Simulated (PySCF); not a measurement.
C4H9FS.
Atom-mapped SMILES: `[CH3:1][CH2:2][CH2:3][S:4][CH2:5][F:6]` (hydrogens: H7, H8, H9 on C1; H10, H11 on C2; H12, H13 on C3; H14, H15 on C5)

Method used: PBE0-D3(BJ)/def2-SVP geometry optimisation, gas phase (PySCF).

(1) What internal coordinates does the optimisation give?

Answers

(1) 
```tsv
bond	length (Å)
C1–C2	1.521
C2–C3	1.520
C3–S4	1.818
S4–C5	1.792
C5–F6	1.368
C1–H7, C1–H8, C1–H9	1.101
C2–H10, C2–H11	1.103
C3–H12, C3–H13	1.102
C5–H14, C5–H15	1.102
```

Bonds in one row agree within 0.01 Å and their mean is given. A selection of angles:
```tsv
angle	degrees
C2–C1–H7	111.3
H7–C1–H8	107.6
C1–C2–C3	112.3
C1–C2–H10	109.5
C3–C2–H10	109.5
H10–C2–H11	105.9
C2–C3–S4	114.9
C2–C3–H12	110.8
S4–C3–H12	105.1
S4–C3–H13	107.2
H12–C3–H13	106.6
C3–S4–C5	99.2
S4–C5–F6	112.6
S4–C5–H14	110.8
S4–C5–H15	106.4
F6–C5–H14	108.1
F6–C5–H15	109.7
H14–C5–H15	109.2
```

Torsions: C1–C2–C3–S4 179° (antiperiplanar); C2–C3–S4–C5 80° (synclinal); C3–S4–C5–F6 68° (synclinal). The mirror-image conformer, all signs reversed, is as good.

Of the pairs four or more bonds apart, H10···H14 is among the closest relative to their van der Waals radii: 2.32 Å, 97 % of the sum of Bondi's values. The C–S distances run from 1.792 Å (S4–C5, drawn single) to 1.818 Å (C3–S4, drawn single), a spread of 0.026 Å. S4 (sulfide sulfur) is bent (angle 99.2°).

Point group: C1 (no symmetry element, even within 0.4 Å). No frequency check. One conformer, not necessarily the lowest.

Time: 61 s wall. Hardware: one thread of an Arm Neoverse V1, on a shared host. This is the geometry optimisation.
